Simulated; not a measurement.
Input for the program: U-CCSD(T)/cc-pVDZ on CH2 (SMILES [CH2]), 2S+1 = 3, a point of a bond scan (R = 1.294 Å).

Input:
```yaml
crystal:
  periodic: [false, false, false]
  atoms:
    - {symbol: C, position_ang: [-0.00036081, 0.10309191, 0.00000000]}
    - {symbol: H, position_ang: [-1.19415091, -0.39593342, 0.00000000]}
    - {symbol: H, position_ang: [0.99735074, -0.30578891, 0.00000000]}
basis:
  gaussian:
    orbitals: cc-pVDZ
magnetization: {spin_polarized: true, initial_magnetization: 2}
correlation: {method: ccsd_t, electrons: outside_noble_gas}
scf: {omitted_lower_state_checks: [cluster_reference]}
```

Program output:

```
WARN dft: RAYON_NUM_THREADS=1 ignored (pool sized by the plan → 1); use --threads N
Functional definition: HF
these checks for a lower state are left out or cut short: cluster_reference
integrals: 0.00 GiB planned
221 factors; integrals over basis functions are off by at most 1.5e-3 eV
mean field: 0.04 GiB planned
mean field evaluation 1: about -1057.9529 eV, gradient 8.0e0 eV
mean field evaluation 2: about -1057.9530 eV, gradient 8.0e0 eV
mean field evaluation 4: about -1058.6039 eV, gradient 9.9e-1 eV
mean field evaluation 8: about -1058.6266 eV, gradient 2.4e-3 eV
mean field -1058.62660930 eV, -38.9038103287 hartree, gradient 1.8e-6 eV, S^2 2.022688; 0 other end points of the search recorded, 0 dependent functions left out
1 core orbitals not correlated
reference -1058.62660930 eV, -38.9038103287 hartree; 4, 2 occupied and 19, 21 virtual orbitals, 221 factors
second order -2.59274946 eV of doubles, -0.00000000 eV of singles
coupled cluster: 0.05 GiB planned
cycle   1  -3.01749140 eV  change   -4.2e-1 eV  update   4.2e-2
cycle   2  -3.16744935 eV  change   -1.5e-1 eV  update   1.8e-2
cycle   3  -3.18422181 eV  change   -1.7e-2 eV  update   6.9e-3
cycle   4  -3.18625271 eV  change   -2.0e-3 eV  update   2.3e-3
cycle   5  -3.18643569 eV  change   -1.8e-4 eV  update   7.9e-4
cycle   6  -3.18669076 eV  change   -2.6e-4 eV  update   3.5e-4
cycle   7  -3.18676155 eV  change   -7.1e-5 eV  update   1.4e-4
cycle   8  -3.18673210 eV  change    2.9e-5 eV  update   3.7e-5
cycle   9  -3.18674586 eV  change   -1.4e-5 eV  update   1.3e-5
cycle  10  -3.18674276 eV  change    3.1e-6 eV  update   4.9e-6
perturbative correction -0.05549894 eV, -0.0020395484 hartree
Total energy: -1061.86885099 eV, -39.0229605134 hartree
Checks for a lower state left out: cluster_reference
```

The run converged.

Cost: very roughly 0.18 core-seconds.
